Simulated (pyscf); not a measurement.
Single points on ωB97X-D3(BJ)/def2-SVP structures (PySCF, gas phase). MP2 and CC: frozen core, UHF for open shells. ΔMP2 is the change of the MP2 total energy from the triple- to the quadruple-zeta basis.

Problem. cyclic C₄H₄ (SMILES C1=C2CC12) → :HC–CH=C=CH₂ [singlet]
Surface: singlet. Broken: C–C, C–C. Formed: none. Give ΔE‡ and ΔE from CCSD(T)/def2-TZVPP, relative to the reactant's lowest minimum found.

Solution. ΔE‡ = 36.8 kcal/mol, ΔE = +26.4 kcal/mol. CCSD(T)/def2-TZVPP + ΔMP2(QZVPP) gives 36.7 kcal/mol and +26.8 kcal/mol. Zero-point energy shifts the barrier by -2.9 kcal/mol. It is a double ring opening, with an imaginary mode of 454i cm⁻¹. cyclic C₄H₄ (SMILES C1=C2CC12) lies 43.5 kcal/mol over its isomer HC≡C–CH=CH₂, and others may lie lower still (electronic energy, ωB97M-D3(BJ)). :HC–CH=C=CH₂ [singlet] lies 66.6 kcal/mol over its isomer HC≡C–CH=CH₂, and others may lie lower still (electronic energy, ωB97M-D3(BJ)). This is the saddle that the search found; another between the same sides may lie lower. A restricted singlet here is unstable towards spin polarisation, as is usual where a triplet lies low; its energy is less safe. The CCSD(T) − MP2 part came from the unnamed code, without density fitting, on the same reference.
